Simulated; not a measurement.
Input file for the program: U-B3LYP/cc-pV(T+d)Z on AlH, a point of a bond scan (R = 3.823 Å). Files ending in .json are basis or fitting sets from the Basis Set Exchange.

Input:
```yaml
crystal:
  periodic: [false, false, false]
  atoms:
    - {symbol: Al, position_ang: [-0.00000000, -0.00000000, -0.11871804]}
    - {symbol: H, position_ang: [0.00000000, 0.00000000, 3.70400299]}
basis:
  gaussian:
    orbitals: cc-pV_T+d_Z.json
hamiltonian:
  xc: {name: B3LYP}
magnetization: {spin_polarized: true, initial_magnetization: 0}
```

Output:

```
WARN dft: RAYON_NUM_THREADS=2 ignored (pool sized by the plan → 2); use --threads N
Functional definition: B3LYP
integrals: 0.01 GiB planned
371 factors; their error is unknown
mean field: 0.12 GiB planned
mean field evaluation 1: about -6606.1325 eV, gradient 1.2e1 eV
mean field evaluation 2: about -6595.0075 eV, gradient 1.6e1 eV
mean field evaluation 4: about -6609.0306 eV, gradient 3.6e0 eV
mean field evaluation 8: about -6609.3912 eV, gradient 1.2e-1 eV
mean field evaluation 16: about -6609.3913 eV, gradient 6.5e-5 eV
mean field evaluation 32: about -6609.7448 eV, gradient 5.1e-6 eV
mean field evaluation 64: about -6609.4273 eV, gradient 1.1e-1 eV
mean field -6609.74477139 eV, -242.9036401025 hartree, gradient 3.2e-6 eV, S^2 0.684711; 8 other end points of the search recorded, 0 dependent functions left out
reference -6609.74496842 eV, -242.9036473434 hartree; 7, 7 occupied and 46, 46 virtual orbitals, 371 factors
Total energy: -6609.74496842 eV, -242.9036473434 hartree
```

The calculation finished and met its thresholds. Its determinant has ⟨S²⟩ = 0.68, a mixture of spin states.

Cost: around 4 core-seconds (rough).
